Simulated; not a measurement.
The input, for the program:

```yaml
crystal:
  periodic: [false, false, false]
  atoms:
    - {symbol: B, position_ang: [0.107748, -0.088391, 2.093706]}
    - {symbol: Al, position_ang: [-0.057126, 0.119223, 0.070888]}
    - {symbol: N, position_ang: [0.019495, -0.184210, -1.579764]}
    - {symbol: H, position_ang: [0.102603, 0.316434, -2.401366]}
basis:
  gaussian: {orbitals: cc-pVDZ}
magnetization: {spin_polarized: true, initial_magnetization: 2}
hamiltonian: {xc: hf}
output: {orbitals: {seedname: orbitals}}
```

```sh
$ dft run in.yaml --threads 1 --pin off --events-out ev --progress --plain --max-ram 2393MiB
```

Log:

```
495 factors; integrals over basis functions are off by at most 8.5e-4 eV
mean field evaluation 1: about -8738.3354 eV, gradient 3.5e1 eV
mean field evaluation 2: about -8738.3868 eV, gradient 3.5e1 eV
mean field evaluation 4: about -8745.6961 eV, gradient 7.1e0 eV
mean field evaluation 8: about -8746.8649 eV, gradient 7.1e-1 eV
mean field evaluation 16: about -8747.0843 eV, gradient 5.6e-1 eV
mean field evaluation 32: about -8747.1391 eV, gradient 6.8e-6 eV
mean field evaluation 64: about -8746.0997 eV, gradient 2.6e0 eV
mean field evaluation 96: about -8740.5448 eV, gradient 1.5e1 eV
mean field evaluation 128: about -8747.0425 eV, gradient 1.4e-1 eV
mean field evaluation 160: about -8746.9789 eV, gradient 3.1e-1 eV
...
mean field evaluation 736: about -8747.2102 eV, gradient 1.2e-1 eV
mean field evaluation 768: about -8747.1490 eV, gradient 7.6e-1 eV
mean field evaluation 800: about -8747.2944 eV, gradient 3.7e-2 eV
mean field evaluation 832: about -8743.6069 eV, gradient 7.4e0 eV
mean field evaluation 864: about -8746.9973 eV, gradient 4.7e-1 eV
mean field evaluation 896: about -8746.7599 eV, gradient 5.1e-1 eV
mean field evaluation 928: about -8746.4228 eV, gradient 6.7e-1 eV
mean field evaluation 960: about -8747.1363 eV, gradient 3.6e-1 eV
mean field evaluation 992: about -8746.8701 eV, gradient 1.1e-2 eV
mean field evaluation 1024: about -8734.2847 eV, gradient 2.0e1 eV
mean field -8747.29622443 eV, -321.4572071175 hartree, gradient 3.1e-6 eV, S^2 2.861349; 9 other end points of the search recorded, 0 dependent functions left out
reference -8747.29622443 eV, -321.4572071175 hartree; 14, 12 occupied and 37, 39 virtual orbitals, 495 factors
Total energy: -8747.29622443 eV, -321.4572071175 hartree
```

Ran on 1 thread of Arm Neoverse V2, shared host: 4.5 s wall, 0.09 GiB peak host memory.
